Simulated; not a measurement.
## Volume per atom (Å³) in related cells

A. Lu (hcp, P6₃/mmc)
B. Hf (hcp, P6₃/mmc)

Computed with an electronic-structure code (plane waves, PAW), its PAW set soft_1. Each column's cells are at rest at that level. No structure search was made; lower ones may exist.

```csv
cell,PBE,r2SCAN (own geometry)
A,29.19,29.09
B,22.55,22.36
```

With PBE the value of A exceeds that of B by 6.64 Å³. With r2SCAN (own geometry) the value of A exceeds that of B by 6.73 Å³.

The program is a first-principles code.
